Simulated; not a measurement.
We consider fcc Ir, described by PBEsol (PAW).

Settings: plane-wave cutoff 520 eV, 18×18×18 k mesh, Fermi–Dirac smearing 0.1 eV, perturbation theory, force constants from a 6×6×6 q mesh, no spin polarisation, scalar-relativistic PAW data made under PBE.

Quasi-harmonic isothermal bulk modulus against temperature at zero pressure (zero-point motion included); the last value is withheld.

```tsv
T (K)	isothermal bulk modulus (GPa)
300	373.7
400	369.1
500	364.4
600	359.5
700	354.6
800	?
```

### Question
Fit a straight line to the rows shown and predict the value at 800 K.

### Answer
Means: 500 K and 364.26 GPa. Σ(T − T̄)(y − ȳ) = -4780.0 and Σ(T − T̄)² = 100000, so the slope is -0.0478 GPa/K. At 800 K: 364.26 + (-0.0478) × 300 = 349.9 GPa. The run gives 349.6 GPa.

Anharmonicity beyond the change of volume is left out.

The program is a first-principles code.
